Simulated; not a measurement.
## AsH, singlet: vertical spin and charge gaps

Geometry (PBE0/def2-TZVP stationary point for this spin):

| atom | x (Å) | y (Å) | z (Å) |
| --- | --- | --- | --- |
| As | 0.0000 | 0.0000 | 0.0000 |
| H | 0.0000 | 0.0000 | 1.5294 |

Basis aug-cc-pVDZ. Only valence electrons are correlated (noble-gas cores and the filled d shells of p-block atoms frozen). R marks a restricted (for open shells ROHF) determinant. Active spaces: valence = (6e, 5o) chosen from the atoms' valence shells. No spin–orbit coupling is included, and no scalar relativity.

Gaps are energies of the second state less the first, at fixed atoms, for a selection of the levels run; each method lands on the state that its own search finds for that charge and spin.

The determinant of the AsH singlet fills πx and πy unequally, so it is a mixture of Σ and Δ, which weighs on every level built on one determinant.

Removing an electron, to the doublet: 8.450 eV at full CI (singlet A1, doublet ion B1, in C2v).

By full CI's occupations no single determinant describes the singlet well.

```csv
level,gap (eV),error (meV)
RHF,7.447,-1003
RMP2,8.008,-442
RCCSD,8.185,-265
RCCSD(T),8.294,-156
BCCD(T),8.291,-159
RCCSDT*,8.438,-12
RCCSDT(Q)*,8.455,5
CASSCF (valence space),7.510,-940
MRCISD (valence space),8.377,-73
MRCISD+Q (valence space),8.466,16
```

An asterisk marks runs whose energy the program itself flagged as in doubt.

Triplet less singlet: -1.091 eV at full CI (singlet A1, triplet A2, in C2v).

By full CI's occupations no single determinant describes the singlet well.

| level | gap (eV) | error (meV) |
| --- | --- | --- |
| RHF | -1.755 | -664 |
| CISD | -1.462 | -371 |
| RCCSD(T) | -1.243 | -152 |
| BCCD(T) | -1.246 | -155 |
| RCCSDT* | -1.101 | -10 |
| RCCSDT(Q)* | -1.085 | 6 |
| CASSCF (valence space) | -1.281 | -190 |
| NEVPT2 (valence space) | -1.165 | -74 |
| MRCISD (valence space) | -1.110 | -19 |
| MRCISD+Q (valence space) | -1.087 | 4 |

Full CI is exact within this basis and frozen core; it isn't the basis-set limit.

Time and hardware: 79 timed runs behind this (inputs of 2 atoms) took 0.45 to 46 s of wall time each (median 1.6 s), on one thread of Arm Neoverse V2. For example: BCCD(T)/aug-cc-pVDZ (4 runs), 0.9 to 2.5 s each; PBE0/aug-cc-pVDZ (5 runs), 0.84 to 2.8 s each; PBE/aug-cc-pVDZ (4 runs), 0.69 to 2.9 s each; CCSD(T)/aug-cc-pVDZ (8 runs), 0.69 to 8 s each; CCSDT(Q)/aug-cc-pVDZ (8 runs), 2.5 to 12 s each; CCSDTQ/aug-cc-pVDZ, 17 s. Launch command: `dft run in.yaml --threads 1 --pin off --events-out ev --progress --plain --max-ram 2393MiB`. Each time covers all that its run computed. The hosts were shared, so the times are rough. The program was a development build.
